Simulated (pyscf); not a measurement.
`[O]=[Ta]([OH])([OH])[OH]` → `[O]=[Ta](=[O])[OH]` + `[OH2]` (elimination; singlet surface; O–Ta, H–O broken, H–O formed). Single points on ωB97X-D3(BJ)/def2-SVP structures (PySCF, gas phase). Energies in eV from the reactant's lowest minimum found.

| level | barrier | reaction energy |
|---|---|---|
| PBE/def2-TZVP | [?] | +3.50 |
| r²SCAN/def2-TZVP | 2.31 | +3.76 |
| B3LYP-D3(BJ)/def2-TZVP | 2.41 | +3.76 |
| PBE0-D3(BJ)/def2-TZVP | [?] | [?] |
| M06-2X/def2-TZVP | 2.46 | +3.95 |
| ωB97M-D3(BJ)/def2-TZVP | 2.45 | +3.85 |

Problem. Some entries are withheld; supply them.

Solution. 
- PBE/def2-TZVP, barrier: 2.16
- PBE0-D3(BJ)/def2-TZVP, barrier: 2.35
- PBE0-D3(BJ)/def2-TZVP, reaction energy: +3.78

On the reactant side the descent ends in a point that may be a rotor saddle (no frequency run), 0.11 eV over the lowest minimum found and 2.35 eV under the saddle at ωB97X-D3(BJ)/def2-TZVP. On the product side the descent ends in an adduct with a O–Ta contact, 1.92 eV under the separated species and 0.41 eV under the saddle at ωB97X-D3(BJ)/def2-TZVP. At PBE, r²SCAN, B3LYP-D3(BJ), PBE0-D3(BJ), M06-2X, ωB97M-D3(BJ) the saddle lies under the separated products, which points to a path from their complex (located at ωB97X-D3(BJ) alone), and parting the products costs more than the saddle. What is counted as broken (O–Ta) persists as a longer contact in the product adduct; parting that adduct is a step of its own. At the saddle there is also a short H–Ta contact that neither side keeps. A hydrogen shift from a hydroxyl to the oxo oxygen, which gives the same molecule back, has a lower barrier (+2.08 eV at ωB97M-D3(BJ)/def2-TZVP, against +2.45 eV here). This is the saddle that the search found; another between the same sides may lie lower. Elements past Kr carry the def2 core potentials, without spin-orbit coupling.
